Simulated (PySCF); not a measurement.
One of the candidates below gave these computed data.

All candidates are C6H5NO2.

| technique | computed result |
| --- | --- |
| UV, first state | lowest singlet excitation: 5.58 eV (222 nm, f = 0.038) [TDDFT wB97X-D/def2-SVPD] |
| UV, strongest line | among the 6 lowest singlet transitions: S4 at 7.04 eV (176 nm, f = 0.088) [TDDFT wB97X-D/def2-SVPD] |
| Polarisability | 75.9 au [wB97X-D/def2-SVPD] |
| Dipole | 5.62 D [wB97X-D/def2-SVPD] |
| Rotational structure | rotational constants A, B, C: 2.058, 1.874, 1.052 GHz [PBE0-D3(BJ)/def2-SVP] |

Gas-phase values; electronic properties from PySCF, density fitting. Levels stand in brackets. Geometry: PBE0-D3(BJ)/def2-SVP; no solvent, vibrations or thermal averaging.

Question: Which candidate is it?
A. `CC1=COC(=O)[C@@H]1C#N`
B. `O=[N+]([O-])c1ccccc1`
C. `O=C(O)c1ccccn1`
D. `O=COc1ccncc1`

Answer: A. It is `CC1=COC(=O)[C@@H]1C#N`. Numbering: `[CH3:1][C:2]1=[CH:3][O:4][C:5](=[O:6])[C@@H:7]1[C:8]#[N:9]`. Its formula, C6H5NO2, gives 5 degrees of unsaturation: 1 ring and 4 π bonds in the structure found. The optimised geometry has point group C1 and is an asymmetric top.

The others, at the same levels:
- `O=C(O)c1ccccn1` fails: its computed lowest singlet excitation is 4.44 eV (279 nm, f = 0.001) (against 5.58 eV), static isotropic polarisability is 81.9 au (against 75.9 au) and rotational constant A is 3.989 GHz (against 2.058 GHz).
- `O=COc1ccncc1` fails: its computed lowest singlet excitation is 5.11 eV (243 nm, f = 0.002) (against 5.58 eV), static isotropic polarisability is 81.3 au (against 75.9 au) and rotational constant A is 4.471 GHz (against 2.058 GHz).
- `O=[N+]([O-])c1ccccc1` fails: its computed lowest singlet excitation is 4.08 eV (304 nm, f = 0.000) (against 5.58 eV), static isotropic polarisability is 84.8 au (against 75.9 au) and rotational constant A is 3.999 GHz (against 2.058 GHz).

Each candidate is one conformer, not necessarily the lowest. The conformers computed, where there is a choice (atom-mapped SMILES and torsion angles):
- `[O:1]=[C:2]([OH:3])[c:4]1[cH:5][cH:6][cH:7][cH:8][n:9]1`: O1–C2–C4–C5 0°, H–O3–C2–O1 0°
- `[O:1]=[CH:2][O:3][c:4]1[cH:5][cH:6][n:7][cH:8][cH:9]1`: O1–C2–O3–C4 0°, C2–O3–C4–C5 179°
- `[O:1]=[N+:2]([O-:3])[c:4]1[cH:5][cH:6][cH:7][cH:8][cH:9]1`: O1–N2–C4–C5 177°

Wall times with 14 atoms in the input: PBE0-D3(BJ)/def2-SVP geometry optimisation (4 runs), 76 s to 3.4 min each; TDDFT wB97X-D/def2-SVPD (4 runs), 72 s to 3.7 min each. They ran on one thread of Intel Xeon Platinum 8488C or Intel Xeon Platinum 8559C (where recorded). The times give a sense of scale, and aren't a controlled comparison. Some hosts were shared, so the times are rough.
